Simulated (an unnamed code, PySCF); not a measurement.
This unnamed-code input computes a CAM-B3LYP/def2-TZVPD energy:

Unnamed-code input:
```yaml
crystal:
  periodic: [false, false, false]
  atoms:
    - {symbol: C, position_ang: [-0.00057004, -0.31181269, 0.74007182]}
    - {symbol: N, position_ang: [0.02938010, 0.91168497, 0.00335163]}
    - {symbol: C, position_ang: [-0.01933190, -0.30575827, -0.74234220]}
    - {symbol: H, position_ang: [-0.91576511, -0.64498574, 1.27877186]}
    - {symbol: H, position_ang: [-0.94790174, -0.63461530, -1.26041085]}
    - {symbol: H, position_ang: [0.90477721, -0.70356922, 1.25549129]}
    - {symbol: H, position_ang: [0.87264057, -0.69319879, -1.28369143]}
basis:
  gaussian:
    orbitals: def2-TZVPD
hamiltonian:
  xc: {name: CAM-B3LYP}
total_charge: -1
output: {forces: true}
```

Write an input for the same energy in PySCF and say what it gives.


```python
from pyscf import gto, scf, dft

mol = gto.M(
    atom='''
    C    -0.00057004   -0.31181269    0.74007182
    N     0.02938010    0.91168497    0.00335163
    C    -0.01933190   -0.30575827   -0.74234220
    H    -0.91576511   -0.64498574    1.27877186
    H    -0.94790174   -0.63461530   -1.26041085
    H     0.90477721   -0.70356922    1.25549129
    H     0.87264057   -0.69319879   -1.28369143
    ''',
    basis='def2-tzvpd',
    charge=-1,
    spin=0,
    verbose=4,
)

mf = dft.RKS(mol, xc='camb3lyp').density_fit(auxbasis='def2-universal-jkfit')
mf.grids.level = 3
mf.conv_tol = 1e-9
mf.max_cycle = 100
mf.max_memory = 1500
mf.kernel()
if not mf.converged:
    mf = mf.newton()
    mf.kernel(mf.make_rdm1())
mf.analyze()
```
It gives -133.26475 Eh, and the unnamed code -133.26470 Eh, a difference of 0.05 mEh, from the treatment of integrals and grids.

It need not be the lowest isomer of its formula. Whether it binds its extra electron was not tested at this geometry.
